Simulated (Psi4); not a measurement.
# C3H8S2 (methyl ethyl disulfide): M06-L/cc-pVDZ

Aim: the vertical ionisation energy of C3H8S2 (methyl ethyl disulfide) at M06-L/cc-pVDZ, from 2 runs. 

The calculation is run with Psi4 1.11.

1 further run of the same task is left out (set aside as unsound or not needed).

### Step 1. The structure to begin with

The species is C3H8S2 (13 atoms), meant as a singlet with charge 0. As SMILES, `CCSSC`. The coordinates come from a PBE0-D4/def2-TZVP relaxation. This is one conformer, not always the lowest.

Bond lengths: C1–C2 1.512 Å, C2–S3 1.816 Å, S3–S4 2.028 Å, S4–C5 1.805 Å, C1–H6 1.092 Å, C1–H7 1.092 Å, C1–H8 1.094 Å, C2–H9 1.095 Å, C2–H10 1.092 Å, C5–H11 1.093 Å, C5–H12 1.089 Å, C5–H13 1.090 Å. Some angles: C1–C2–S3 114.1°, C2–S3–S4 103.8°, S3–S4–C5 103.2°, C1–C2–H9 111.5°, C1–C2–H10 111.8°, S3–C2–H9 103.3°, S3–C2–H10 108.6°, C2–C1–H6 110.5°, C2–C1–H7 111.0°, C2–C1–H8 110.5°.

### Step 2. The energy at M06-L/cc-pVDZ

job.inp reads:

```
memory 1600 mb

molecule {
  0 1
  C
  C 1 1.511871
  S 2 1.815974 1 114.1145
  S 3 2.028166 2 103.83494 1 64.96643
  C 4 1.80521 3 103.1536 2 86.40509
  H 1 1.091844 2 110.52063 3 -60.3309
  H 1 1.091572 6 108.17897 2 -121.69627
  H 1 1.093556 7 108.4913 6 116.99946
  H 2 1.095016 1 111.48145 7 -56.8113
  H 2 1.092291 9 107.1112 1 122.54643
  H 5 1.092578 4 106.26289 3 176.74428
  H 5 1.089199 11 109.43011 4 119.34807
  H 5 1.08973 12 110.28344 11 -119.85393
  symmetry c1
  no_reorient
  no_com
}

set puream true
set e_convergence 1e-09
set d_convergence 1e-08
set scf_type pk
set dft_radial_points 99
set dft_spherical_points 590

E, wfn = energy('m06-l/cc-pVDZ', return_wfn=True)
oeprop(wfn, 'WIBERG_LOWDIN_INDICES', 'DIPOLE', 'QUADRUPOLE', title='M06-L')
print_variables()
```

Command:

```
$ psi4 job.inp job.out -n 1
```

job.out (excerpt; [...] marks lines left out):

```text
[...]
  Running in c1 symmetry.
[...]
  Nuclear repulsion =  299.650473019463959
[...]
  Multiplicity = 1
[...]
  Nalpha       = 29
  Nbeta        = 29
[...]
    Number of basis functions: 118
[...]
   @RKS iter   1:  -915.06813602421539   -8.78187e-02   7.54020e-03 ADIIS/DIIS
[...]
   @RKS iter  13:  -915.51091980678257   -5.00222e-12   7.56811e-09 DIIS
[...]
    Orbital Energies [Eh]
    ---------------------
    Doubly Occupied:
       1A    -88.554270     2A    -88.550567     3A    -10.089076
       4A    -10.084402     5A    -10.055435     6A     -7.906425
       7A     -7.903047     8A     -5.818948     9A     -5.815642
      10A     -5.813712    11A     -5.810164    12A     -5.805453
      13A     -5.802147    14A     -0.793717    15A     -0.741050
      16A     -0.671835    17A     -0.603729    18A     -0.535691
      19A     -0.431705    20A     -0.411971    21A     -0.395254
      22A     -0.389588    23A     -0.378369    24A     -0.345939
      25A     -0.331788    26A     -0.313562    27A     -0.289472
      28A     -0.214397    29A     -0.208066
[...]
  @RKS Final Energy:  -915.51091980678257
   => Energetics <=
    Nuclear Repulsion Energy =            299.6504730194639592
    One-Electron Energy =               -1855.1845095525222860
    Two-Electron Energy =                 710.7500651468271826
    DFT Exchange-Correlation Energy =     -70.7269484205514658
    Empirical Dispersion Energy =           0.0000000000000000
    VV10 Nonlocal Energy =                  0.0000000000000000
    Total Energy =                       -915.5109198067825673
[...]
 Multipole Moments:
 ------------------------------------------------------------------------------------
     Multipole            Electronic (a.u.)      Nuclear  (a.u.)        Total (a.u.)
 ------------------------------------------------------------------------------------
 L = 1.  Multiply by 2.5417464519 to convert [e a0] to [Debye]
 Dipole X            :         -1.4094992            1.7739798            0.3644806
 Dipole Y            :         -6.1875613            6.9356723            0.7481110
 Dipole Z            :          1.8963893           -1.7855585            0.1108309
 Magnitude           :                                                    0.8395235
 L = 2.  Multiply by 1.3450342976 to convert [e a0^2] to [Debye ang]
 Quadrupole XX       :       -327.4288254          295.4546668          -31.9741585
 Quadrupole XY       :        146.6768249         -148.2942083           -1.6173834
[...]
```

It took 70 s on 1 thread of Intel Xeon 6975P-C (Granite Rapids), shared host; peak memory 0.82 GiB.

### Step 3. The doublet cation at the same level

c3h8s2.xyz reads:

```xyz
13
C3H8S2
C     -0.754600    -1.111400     1.596000
C      0.476600    -1.029400     0.722400
S      0.129800    -1.112800    -1.058200
S     -0.933400     0.575000    -1.424800
C      0.348000     1.811000    -1.723300
H     -1.434300    -0.285200     1.378000
H     -1.291200    -2.047100     1.428500
H     -0.479000    -1.054000     2.652700
H      1.143700    -1.881700     0.888600
H      1.055200    -0.124700     0.922000
H     -0.173100     2.734700    -1.985900
H      0.986200     1.506900    -2.551900
H      0.946500     1.983900    -0.829200
```

c3h8s2.py reads:

```python
import psi4

psi4.set_memory('1600 MB')
psi4.set_num_threads(1)
psi4.core.set_output_file('run.log', False)

with open('c3h8s2.xyz') as f:
    atoms = ''.join(f.readlines()[2:])
geom = psi4.geometry('1 2\n' + atoms + 'symmetry c1\nno_reorient\nno_com')

options = {'basis': 'cc-pVDZ', 'reference': 'uks', 'puream': True, 'e_convergence': 1e-09, 'd_convergence': 1e-08, 'scf_type': 'pk', 'dft_radial_points': 99, 'dft_spherical_points': 590, 'maxiter': 100}
psi4.set_options(options)

energy_value, wavefunction = psi4.energy('m06-l', return_wfn=True)
psi4.oeprop(wavefunction, 'MULLIKEN_CHARGES', 'WIBERG_LOWDIN_INDICES', 'LOWDIN_CHARGES')
print(f'm06-l energy: {energy_value:.10f} Eh')
for k, v in sorted(psi4.core.scalar_variables().items()):
    print(f'{k:45s} {v:18.10f}')
```

Command:

```
$ python c3h8s2.py
```

run.log (excerpt; [...] marks lines left out):

```text
[...]
  Running in c1 symmetry.
[...]
  Nuclear repulsion =  299.650437936266201
[...]
  Multiplicity = 2
[...]
  Nalpha       = 29
  Nbeta        = 28
[...]
    Number of basis functions: 118
[...]
   @UKS iter   1:  -914.76129816608500    2.19018e-01   7.40268e-03 DIIS/ADIIS
[...]
   @UKS iter  20:  -915.19137367297355   -2.16005e-12   6.35614e-09 DIIS
[...]
   @S^2 Observed:                7.520803587E-01
[...]
  @UKS Final Energy:  -915.19137367297355
   => Energetics <=
    Nuclear Repulsion Energy =            299.6504379362662007
    One-Electron Energy =               -1842.1062495242160821
    Two-Electron Energy =                 697.6491632103382017
    DFT Exchange-Correlation Energy =     -70.3847252953618465
    Empirical Dispersion Energy =           0.0000000000000000
    VV10 Nonlocal Energy =                  0.0000000000000000
    Total Energy =                       -915.1913736729735547
[...]
 Multipole Moments:
 ------------------------------------------------------------------------------------
     Multipole            Electronic (a.u.)      Nuclear  (a.u.)        Total (a.u.)
 ------------------------------------------------------------------------------------
 L = 1.  Multiply by 2.5417464519 to convert [e a0] to [Debye]
 Dipole X            :         22.2773569          -22.0788042            0.1985528
 Dipole Y            :         18.7296592          -18.4263415            0.3033177
 Dipole Z            :         63.8408479          -64.7318125           -0.8909647
 Magnitude           :                                                    0.9618955
[...]
  Mulliken Charges: (a.u.)
   Center  Symbol    Alpha    Beta     Spin     Total
       1     C     3.06348  3.02495  0.03853 -0.08843
       2     C     3.11445  3.08867  0.02579 -0.20312
       3     S     8.10335  7.67702  0.42633  0.21963
       4     S     8.11593  7.67678  0.43915  0.20729
       5     C     3.10415  3.08530  0.01886 -0.18945
       6     H     0.45932  0.46142 -0.00210  0.07926
       7     H     0.44661  0.44841 -0.00180  0.10498
       8     H     0.44308  0.42920  0.01388  0.12773
       9     H     0.42204  0.42295 -0.00091  0.15501
      10     H     0.44008  0.43512  0.00497  0.12480
      11     H     0.41934  0.41729  0.00205  0.16338
[...]
```

Standard output:

```text
m06-l energy: -915.1913736730 Eh
CURRENT ENERGY                                   -915.1913736730
CURRENT REFERENCE ENERGY                         -915.1913736730
DD SOLVATION ENERGY                                 0.0000000000
DFT FUNCTIONAL TOTAL ENERGY                      -915.1913736730
DFT TOTAL ENERGY                                 -915.1913736730
DFT VV10 ENERGY                                     0.0000000000
DFT XC ENERGY                                     -70.3847252954
GRID ELECTRONS ALPHA                               29.0000015647
GRID ELECTRONS BETA                                28.0000016460
GRID ELECTRONS TOTAL                               57.0000032107
NUCLEAR REPULSION ENERGY                          299.6504379363
ONE-ELECTRON ENERGY                             -1842.1062495242
PCM POLARIZATION ENERGY                             0.0000000000
PE ENERGY                                           0.0000000000
SCF ITERATION ENERGY                             -915.1913736730
SCF ITERATIONS                                     20.0000000000
SCF TOTAL ENERGY                                 -915.1913736730
TWO-ELECTRON ENERGY                               697.6491632103
XC GRID RADIAL POINTS                              99.0000000000
XC GRID SPHERICAL POINTS                          590.0000000000
XC GRID TOTAL POINTS                           707435.0000000000
```

It took 2.3 min on 1 thread of Intel Xeon 6975P-C (Granite Rapids), shared host; peak memory 0.85 GiB.

### Step 4. Summary of results

Level: M06-L/cc-pVDZ.

| quantity | value |
| --- | --- |
| singlet C3H8S2: total energy | -915.51092 Eh |
| singlet C3H8S2: dipole moment | 2.13 D |
| singlet C3H8S2: HOMO energy | -5.66 eV |
| singlet C3H8S2: LUMO energy | -0.71 eV |
| singlet C3H8S2: HOMO–LUMO gap | 4.96 eV |
| doublet cation: total energy | -915.19137 Eh |
| doublet cation: HOMO energy (highest over α and β) | -11.83 eV |
| doublet cation: LUMO energy (lowest over α and β) | -11.61 eV |
| doublet cation: ⟨S²⟩ | 0.752 |
| vertical ionisation energy (to the doublet cation) | 8.695 eV |

The vertical ionisation energy comes to 8.70 eV (201 kcal/mol). The negative HOMO energy of the first species, 5.66 eV, lies 3.03 eV below that difference.
